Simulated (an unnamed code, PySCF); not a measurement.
Molecule: C2H3N (charge 0, singlet). 
Structure (B3LYP-D3(BJ)/def2-TZVP (unnamed code) minimum search):
SMILES: [C-]#[N+]C
```xyz
6

C     -1.1048     0.0069    -0.0265
N      0.3127    -0.0019     0.0075
C      1.4768    -0.0092     0.0354
H     -1.4600    -0.6890    -0.7861
H     -1.4990    -0.2921     0.9445
H     -1.4620     1.0085    -0.2642
```
Charge 0, spin multiplicity 1.

PBE beside other levels, property by property. Cores are frozen in the correlated levels unless marked. UHF or UKS for open shells. Spin-orbit coupling is left out. No relativistic terms. CBS(X,Y): correlation extrapolated as X^-3; Hartree-Fock from the larger set. The bracket is a focal-point correction in the basis named. Rows marked 298 K are enthalpies with B3LYP-D3(BJ) harmonic zero-point and thermal terms from PySCF. Enthalpies of formation rest on the atoms' values in the G2/97 table (older ones for B and Si), with no core term in the frozen-core levels. Anions need diffuse functions, of which def2-TZVPD holds fewer than the aug- sets. The coupled-cluster column (unnamed code) is a level with limits of its own: (a) RI-MP2/CBS(aug-cc-pVTZ,aug-cc-pVQZ)+[CCSD(T)-MP2]/aug-cc-pVTZ; (b) CCSD(T)/CBS(cc-pVTZ,cc-pVQZ).

```csv
property,PBE/def2-TZVPD (unnamed code),B3LYP-D3(BJ)/def2-TZVPD (unnamed code + dftd3),M06-2X/def2-TZVPD (PySCF),B2PLYP-D3(BJ)/def2-TZVPD (unnamed code + dftd3),coupled cluster,measured
enthalpy of formation at 298 K by atomisation (kcal/mol),23.9,38.9,40.9,45.0,44.6 (b),39.1
"deprotonation enthalpy (C-H bond), 298 K, to [C-]#[N+][CH2-] + H+ (kcal/mol)",377.1,382.5,382.5,382.0,383.4 (a),-
"C-H bond dissociation enthalpy, 298 K, to [C-]#[N+][CH2] + H atom (kcal/mol)",89.3,92.1,95.0,93.2,96.9 (a),-
```

Measured values: CRC Handbook, as tabulated in the package chemicals; they hold spin-orbit effects, which all levels lack, and core correlation, which the frozen-core levels lack. This is an older compilation, not checked against later work.

As the rows show:
- enthalpy of formation at 298 K by atomisation: PBE lies 15.2 kcal/mol below the measured value.
- deprotonation enthalpy (C-H bond), 298 K, to [C-]#[N+][CH2-] + H+: PBE lies 6.3 kcal/mol below coupled cluster.
- C-H bond dissociation enthalpy, 298 K, to [C-]#[N+][CH2] + H atom: PBE lies 7.6 kcal/mol below coupled cluster.
